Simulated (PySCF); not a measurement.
Species: C3H3NO.
Structure used (GFN2-xTB), in Å, numbered top down from 1:
```
atom  x, y, z in Å
C1     0.0149    0.7791    0.0018
C2     1.0848   -0.1453    0.0361
N3     0.6394   -1.3692    0.0127
O4    -0.7073   -1.3038   -0.0373
C5    -1.0849   -0.0243   -0.0435
H6     0.0612    1.8470    0.0094
H7     2.1374    0.0471    0.0769
H8    -2.1364    0.1787   -0.0807
```

Computed with PySCF 2.14.0, delta-SCF UKS SCAN, pcX-2 on the ionised atom, pcseg-1 elsewhere, spin-free X2C. These are vertical core ionisation energies against the vacuum level, from separate self-consistent calculations with and without the core hole.

Some binding energies are withheld.

```json
{"atom(s)": "C1", "bonded to": "2 C (aromatic in the SMILES) and H", "level": "C 1s", "binding energy (eV)": "291.17"}
{"atom(s)": "C2", "bonded to": "N (aromatic in the SMILES), C (aromatic in the SMILES) and H", "level": "C 1s", "binding energy (eV)": "291.88"}
{"atom(s)": "C5", "bonded to": "O (aromatic in the SMILES), C (aromatic in the SMILES) and H", "level": "C 1s", "binding energy (eV)": "292.53"}
{"atom(s)": "N3", "bonded to": "O (aromatic in the SMILES) and C (aromatic in the SMILES)", "level": "N 1s", "binding energy (eV)": "?"}
{"atom(s)": "O4", "bonded to": "N (aromatic in the SMILES) and C (aromatic in the SMILES)", "level": "O 1s", "binding energy (eV)": "?"}
```

(1) Fill in O 1s for O4.

(2) What is the N 1s binding energy of N3?

## Answers

(1) 540.79 eV (ring oxygen).

(2) 406.24 eV (pyridine-type nitrogen).

The listed C 1s values span 1.36 eV, from C1 (bonded to 2 C (aromatic in the SMILES) and H) to C5 (bonded to O (aromatic in the SMILES), C (aromatic in the SMILES) and H).

**Question.** Which effective nuclear charge Zeff reproduces each element's mean 1s value in the hydrogen-like formula E = 13.606 eV × Zeff²?

**Answer.** C (Z = 6): mean 291.9 eV, Zeff = 4.63, Z − Zeff = 1.37; N (Z = 7): mean 406.2 eV, Zeff = 5.46, Z − Zeff = 1.54; O (Z = 8): mean 540.8 eV, Zeff = 6.30, Z − Zeff = 1.70. Means run over the listed sites, weighted by atom count.

Isolated species at its GFN2-xTB geometry, gas phase.

Time and hardware: the PySCF run behind this (8 atoms in its input) took 19 s of wall time on one thread (processor not recorded).
